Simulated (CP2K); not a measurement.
# CH4B (SMILES [BH]C): PM6, part 2 of 2

CP2K 2026.2. The steps go on from the part before.

**3. The singlet cation**

Input file qs.inp:

```
&GLOBAL
  PROJECT_NAME qs
  RUN_TYPE ENERGY
  PRINT_LEVEL MEDIUM
&END GLOBAL

&FORCE_EVAL
  METHOD QUICKSTEP
  &DFT
    CHARGE 1
    MULTIPLICITY 1
    &QS
      METHOD PM6
      EPS_DEFAULT 1.0E-10
      &SE
        &COULOMB
          CUTOFF [angstrom] 50
          RC_RANGE [angstrom] 0
        &END COULOMB
        &EXCHANGE
          CUTOFF [angstrom] 50
          RC_RANGE [angstrom] 0
        &END EXCHANGE
      &END SE
    &END QS
    ! no periodic images
    &POISSON
      PERIODIC NONE
      POISSON_SOLVER ANALYTIC
    &END POISSON
    &SCF
      SCF_GUESS ATOMIC
      EPS_SCF 1.0E-07
      MAX_SCF 80
      ADDED_MOS 4
      &DIAGONALIZATION
        ALGORITHM STANDARD
      &END DIAGONALIZATION
      &MIXING
        METHOD DIRECT_P_MIXING
        ALPHA 0.4
      &END MIXING
    &END SCF
    &PRINT
      &MOMENTS
        PERIODIC F
        REFERENCE COM
        MAX_MOMENT 1
      &END MOMENTS
      &MO ON
        ENERGIES T
        OCCUPATION_NUMBERS T
        NDIGITS 6
        &EACH
          QS_SCF 0
        &END EACH
        ADD_LAST NUMERIC
      &END MO
      &HIRSHFELD OFF
      &END HIRSHFELD
    &END PRINT
  &END DFT
  ! structure
  &SUBSYS
    &CELL
      ABC [angstrom] 10.3 10.2 9.8
      PERIODIC NONE
    &END CELL
    &COORD
      B      5.413245     4.201610     5.070105
      C      4.858975     5.593970     4.663525
      H      6.320775     4.023950     5.780725
      H      3.979225     5.598890     4.019275
      H      5.639565     6.155250     4.143175
      H      4.609105     6.176050     5.554695
    &END COORD
  &END SUBSYS
&END FORCE_EVAL
```

Started as:

```bash
$ OMP_NUM_THREADS=1 cp2k.psmp qs.inp > qs.out
```

Standard output:

```text
CP2K| version string:                                       CP2K version 2026.2
 CP2K| Input file name                                                    qs.inp

 GLOBAL| Basis set file name                                           BASIS_SET
 GLOBAL| Potential file name                                           POTENTIAL
 GLOBAL| Coordinate file name                                      __STD_INPUT__
 GLOBAL| Method name                                                        CP2K
 GLOBAL| Project name                                                         qs
 GLOBAL| Run type                                                         ENERGY
 GLOBAL| FFT library                                                       FFTW3
 GLOBAL| Diagonalization library                                       ScaLAPACK
 GLOBAL| Global print level                                               MEDIUM
 GLOBAL| Total number of message passing processes                             1
 GLOBAL| Number of threads for this process                                    1
 GLOBAL| CPU model name                                                  UNKNOWN

 CELL| Volume [angstrom^3]:                                          1029.588000
 CELL| Vector a [angstrom]:      10.300     0.000     0.000   |a| =    10.300000
 CELL| Vector b [angstrom]:       0.000    10.200     0.000   |b| =    10.200000
 CELL| Vector c [angstrom]:       0.000     0.000     9.800   |c| =     9.800000
 CELL| Angle (b,c), alpha [degree]:                                    90.000000
 CELL| Angle (a,c), beta  [degree]:                                    90.000000
 CELL| Angle (a,b), gamma [degree]:                                    90.000000
 CELL| Numerically orthorhombic:                                             YES
 CELL| Periodicity                                                          NONE

 GENERATE|  Preliminary Number of Bonds generated:                             0
 GENERATE|  Achieved consistency in connectivity generation.

                                   2008 - 2015

 SEMIEMPIRICAL|                             Coulomb Integral cutoff/taper values
 SEMIEMPIRICAL| Cutoff [a.u.]                                             94.486
 SEMIEMPIRICAL| Taper  [a.u.]                                             94.486
 SEMIEMPIRICAL| Range  [a.u.]                                              0.000

 SEMIEMPIRICAL|                            Exchange Integral cutoff/taper values
 SEMIEMPIRICAL| Cutoff [a.u.]                                             94.486
 SEMIEMPIRICAL| Taper  [a.u.]                                             94.486
 SEMIEMPIRICAL| Range  [a.u.]                                              0.000

 ATOMIC KIND INFORMATION

  1. Atomic kind: B                                     Number of atoms:       1

     Orbital Basis Set                                              Boron_STO-6G

       Number of orbital shell sets:                                           2
       Number of orbital shells:                                               2
       Number of primitive Cartesian functions:                               12
       Number of Cartesian basis functions:                                    4
       Number of spherical basis functions:                                    4
       Norm type:                                                              2

     AE Potential information for                                          Boron
       Gaussian exponent of the core charge distribution:               2.974420
       Electronic configuration (s p d ...):                       2   1   0   0

  2. Atomic kind: C                                     Number of atoms:       1

     Orbital Basis Set                                             Carbon_STO-6G

       Number of orbital shell sets:                                           2
       Number of orbital shells:                                               2
       Number of primitive Cartesian functions:                               12
       Number of Cartesian basis functions:                                    4
       Number of spherical basis functions:                                    4
       Norm type:                                                              2

     AE Potential information for                                         Carbon
       Gaussian exponent of the core charge distribution:               3.373250
       Electronic configuration (s p d ...):                       2   2   0   0

  3. Atomic kind: H                                     Number of atoms:       4

     Orbital Basis Set                                           Hydrogen_STO-6G

       Number of orbital shell sets:                                           1
       Number of orbital shells:                                               1
       Number of primitive Cartesian functions:                                6
       Number of Cartesian basis functions:                                    1
       Number of spherical basis functions:                                    1
       Norm type:                                                              2

     AE Potential information for                                       Hydrogen
       Gaussian exponent of the core charge distribution:              12.500000
       Electronic configuration (s p d ...):                       1   0   0   0

 MOLECULE KIND INFORMATION

 All atoms are their own molecule, skipping detailed information

 TOTAL NUMBERS AND MAXIMUM NUMBERS

  Total number of            - Atomic kinds:                                   3
                             - Atoms:                                          6
                             - Shell sets:                                     8
                             - Shells:                                         8
                             - Primitive Cartesian functions:                 48
                             - Cartesian basis functions:                     12
                             - Spherical basis functions:                     12

  Maximum angular momentum of the orbital basis functions:                     1

 MODULE QUICKSTEP: ATOMIC COORDINATES IN ANGSTROM

   Atom Kind Element         X             Y             Z       Z(eff)     Mass
      1    1 B     5      5.413245      4.201610      5.070105   3.0000  10.8110
      2    2 C     6      4.858975      5.593970      4.663525   4.0000  12.0107
      3    3 H     1      6.320775      4.023950      5.780725   1.0000   1.0079
      4    3 H     1      3.979225      5.598890      4.019275   1.0000   1.0079
      5    3 H     1      5.639565      6.155250      4.143175   1.0000   1.0079
      6    3 H     1      4.609105      6.176050      5.554695   1.0000   1.0079

 SCF PARAMETERS         Density guess:                                    ATOMIC
                        --------------------------------------------------------
                        max_scf:                                              80
                        max_scf_history:                                       0
                        max_diis:                                              4
                        --------------------------------------------------------
                        eps_scf:                                        1.00E-07
                        eps_scf_history:                                0.00E+00
                        eps_diis:                                       1.00E-01
                        eps_eigval:                                     1.00E-05
                        --------------------------------------------------------
                        level_shift [a.u.]:                             0.000000
                        added MOs                                         4    0
                        --------------------------------------------------------
                        Mixing method:                           DIRECT_P_MIXING
                        --------------------------------------------------------
                        No outer SCF

 PW_GRID| Information for grid number                                          1
 PW_GRID| Cutoff [a.u.]                                                      1.0
 PW_GRID| spherical cutoff:                                                   NO
 PW_GRID|   Bounds   1             -4       4                Points:           9
 PW_GRID|   Bounds   2             -4       4                Points:           9
 PW_GRID|   Bounds   3             -4       4                Points:           9
 PW_GRID| Volume element (a.u.^3)   9.531         Volume (a.u.^3)      6948.0043
 PW_GRID| Grid span                                                    FULLSPACE

 POISSON| Solver                                                        ANALYTIC
 POISSON| Periodicity                                                       NONE

 Extrapolation method: initial_guess

 Number of electrons:                                                         10
 Number of occupied orbitals:                                                  5
 Number of molecular orbitals:                                                 9

 Number of orbital functions:                                                 12
 Number of independent orbital functions:                                     12

 SCF WAVEFUNCTION OPTIMIZATION

  Step     Update method      Time    Convergence         Total energy    Change
  ------------------------------------------------------------------------------
     1 P_Mix/Diag. 0.40E+00    0.0     0.79776312        -4.9574425959 -4.96E+00
     2 P_Mix/Diag. 0.40E+00    0.0     0.45231554        -6.0060146053 -1.05E+00
     3 P_Mix/Diag. 0.40E+00    0.0     0.25809640        -6.7851400946 -7.79E-01
     4 P_Mix/Diag. 0.40E+00    0.0     0.14652026        -7.3078289717 -5.23E-01
     5 P_Mix/Diag. 0.40E+00    0.0     0.08990140        -7.6417701442 -3.34E-01
     6 DIIS/Diag.  0.35E-02    0.0     0.07929427        -7.8496597024 -2.08E-01
     7 DIIS/Diag.  0.11E-02    0.0     0.00564731        -8.1730359269 -3.23E-01
     8 DIIS/Diag.  0.59E-03    0.0     0.05255899        -8.1730491093 -1.32E-05
     9 DIIS/Diag.  0.96E-02    0.0     0.04960522        -8.1720412139  1.01E-03
    10 DIIS/Diag.  0.51E-04    0.0     0.00014217        -8.1730517689 -1.01E-03
    11 DIIS/Diag.  0.46E-05    0.0     0.00001543        -8.1730517956 -2.67E-08
    12 DIIS/Diag.  0.17E-05    0.0     0.00000411        -8.1730517960 -3.80E-10
    13 DIIS/Diag.  0.31E-06    0.0     0.00000059        -8.1730517960 -3.25E-11
    14 DIIS/Diag.  0.15E-06    0.0     0.00000019        -8.1730517960 -1.00E-12
    15 DIIS/Diag.  0.11E-06    0.0     0.00000010        -8.1730517960 -1.12E-13
    16 DIIS/Diag.  0.85E-07    0.0     0.00000006        -8.1730517960 -3.73E-14

  *** SCF run converged in    16 steps ***

  Core-core repulsion energy [eV]:                            350.18207666810093
  Core Hamiltonian energy [eV]:                              -338.62984813699836
  Two-electron integral energy [eV]:                         -467.90455646281748
  Electronic energy [eV]:                                    -572.58212636840722

  Total energy [eV]:                                         -222.40004970030614

  Atomic reference energy [eV]:                               232.05852118568541
  Heat of formation [kcal/mol]:                               222.72966131845007

 MO| EIGENVALUES AND OCCUPATION NUMBERS
 MO|
 MO|  Index      Eigenvalue [a.u.]        Eigenvalue [eV]             Occupation
 MO|      1              -1.126515             -30.654031               2.000000
 MO|      2              -0.805948             -21.930952               2.000000
 MO|      3              -0.722540             -19.661301               2.000000
 MO|      4              -0.719946             -19.590714               2.000000
 MO|      5              -0.666329             -18.131747               2.000000
 MO|      6              -0.264649              -7.201463               0.000000
 MO|      7              -0.207395              -5.643504               0.000000
 MO|      8              -0.104652              -2.847729               0.000000
 MO|      9              -0.023333              -0.634913               0.000000
 MO| Sum:                                                              10.000000
 MO| E(Fermi):           -0.666329 a.u.        -18.131747 eV
 MO| Band gap:            0.401681 a.u.         10.930284 eV

 POPULATION ANALYSIS

  # Atom   Element   Kind        Atomic population                    Net charge
       1      B         1                 2.024351                      0.975649
       2      C         2                 4.785203                     -0.785203
       3      H         3                 0.932051                      0.067949
       4      H         3                 0.761448                      0.238552
       5      H         3                 0.749641                      0.250359
       6      H         3                 0.747306                      0.252694
 # Total charge                          10.000000                      1.000000

 SE_DIPOLE| Dipole type                                             non-periodic
 SE_DIPOLE| Moment [a.u.]          -0.26649405       1.24580660      -0.17070134
 SE_DIPOLE| Moment [Debye]         -0.67736024       3.16652422      -0.43387949
 SE_DIPOLE| Derivative [a.u.]       0.00000000       0.00000000       0.00000000

 ENERGY| Total FORCE_EVAL ( QS ) energy [hartree]             -8.173051795993874

 MEMORY| Estimated peak process memory [MiB]                                 138

 -------------------------------------------------------------------------------
 ----                             MULTIGRID INFO                            ----
 -------------------------------------------------------------------------------
 total grid count     :           930              cutoff [a.u.]            1.00

 -------------------------------------------------------------------------------
 -                                                                             -
 -                                T I M I N G                                  -
 -                                                                             -
 -------------------------------------------------------------------------------
 SUBROUTINE                       CALLS  ASD         SELF TIME        TOTAL TIME
                                MAXIMUM       AVERAGE  MAXIMUM  AVERAGE  MAXIMUM
 CP2K                                 1  1.0    0.003    0.003    0.034    0.034
 qs_energies                          1  2.0    0.000    0.000    0.026    0.026
 scf_env_do_scf                       1  3.0    0.000    0.000    0.024    0.024
 scf_env_do_scf_inner_loop           16  4.0    0.001    0.001    0.024    0.024
 qs_scf_new_mos                      16  5.0    0.000    0.000    0.017    0.017
 calculate_dm_sparse                 16  6.0    0.000    0.000    0.011    0.011
 cp_dbcsr_plus_fm_fm_t               16  7.0    0.000    0.000    0.011    0.011
 dbcsr_multiply_generic              16  8.0    0.001    0.001    0.009    0.009
 qs_ks_update_qs_env                 16  5.0    0.000    0.000    0.005    0.005
 make_m2s                            32  9.0    0.000    0.000    0.005    0.005
 rebuild_ks_matrix                   16  6.0    0.000    0.000    0.005    0.005
 build_se_fock_matrix                16  7.0    0.000    0.000    0.005    0.005
 qs_init_subsys                       1  2.0    0.001    0.001    0.004    0.004
 build_fock_matrix_coulomb           16  8.0    0.001    0.001    0.004    0.004
 dbcsr_finalize                     285 10.2    0.001    0.001    0.003    0.003
 -------------------------------------------------------------------------------

 -------------------------------------------------------------------------------
```

Wall time 0.4 s (1 thread of Arm Neoverse N1, shared host); peak memory 0.14 GiB.

**4. Outcome**

The summary covers parts 1 to 2.

Level: PM6.

| quantity | value |
| --- | --- |
| doublet CH4B: total energy | -8.44304 Eh |
| doublet CH4B: dipole moment | 0.99 D |
| doublet CH4B: heat of formation | 53.3 kcal/mol |
| singlet cation: total energy | -8.17305 Eh |
| singlet cation: HOMO energy | -18.13 eV |
| singlet cation: LUMO energy | -7.20 eV |
| singlet cation: HOMO–LUMO gap | 10.93 eV |
| singlet cation: heat of formation | 222.7 kcal/mol |
| vertical ionisation energy (to the singlet cation) | 7.347 eV |

**Reading.** Removing an electron at fixed nuclei costs 7.35 eV (169 kcal/mol). Only the singlet of the ionised species was computed; a triplet could lie lower.
